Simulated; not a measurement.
An input meant for the cluster C5 (charge 0, singlet).

```yaml
crystal:
  periodic: [false, false, false]
  atoms:
    - {symbol: C, position_ang: [-0.409040, -0.738472, 1.006162]}
    - {symbol: C, position_ang: [0.393323, 0.747704, -1.005612]}
    - {symbol: C, position_ang: [0.789340, 1.483374, -2.001682]}
    - {symbol: C, position_ang: [-0.806947, -1.473613, 2.001870]}
    - {symbol: C, position_ang: [0.033334, -0.018993, -0.000738]}
basis:
  gaussian: {orbitals: cc-pVTZ-DK}
hamiltonian: {xc: {name: PBE1PBE}}
scf: {omitted_lower_state_checks: [starts]}
output: {forces: true}
```

```sh
$ dft run in.yaml --threads 4 --pin off --events-out ev --progress --plain --max-ram 3916MiB
```

Task: Predict how the program answers.

Result: The input was rejected before any iteration. The method's name isn't one that the program takes here.
```
Error: YAML parse error: error: line 11 column 19: hamiltonian.xc: no functional is named "PBE1PBE"; the names, which are not case-sensitive, are SVWN5, SPW92, PBE, PBE0, PBEsol, revPBE, revPBE0, RPBE, rPW86-PBE, HSE06, wPBEh, LC-wPBE, HISS, HF, BLYP, B3LYP, B3LYP5, BHLYP, CAM-B3LYP, r2SCAN, r2SCANh, r2SCAN0, r2SCAN50, B97, wB97, wB97X, wB97X-V, B97M-V, wB97M-V, B2PLYP, B2GP-PLYP, PBE0-DH, PBE-QIDH
  --> <input>:11:19
   |
 9 | basis:
10 |   gaussian: {orbitals: cc-pVTZ-DK}
11 | hamiltonian: {xc: {name: PBE1PBE}}
   |                   ^ hamiltonian.xc: no functional is named "PBE1PBE"; the names, which are not case-sensitive, are SVWN5, SPW92, PBE, PBE0, PBEsol, revPBE, revPBE0, RPBE, rPW86-PBE, HSE06, wPBEh, LC-wPBE, HISS, HF, BLYP, B3LYP, B3LYP5, BHLYP, CAM-B3LYP, r2SCAN, r2SCANh, r2SCAN0, r2SCAN50, B97, wB97, wB97X, wB97X-V, B97M-V, wB97M-V, B2PLYP, B2GP-PLYP, PBE0-DH, PBE-QIDH
12 | scf: {omitted_lower_state_checks: [starts]}
13 | output: {forces: true}
   |
```

Time and hardware: the run behind this (5 atoms in its input) lasted 0.05 s of wall time on 4 threads of Arm Neoverse V2. The host was shared with other jobs. The program was a development build.
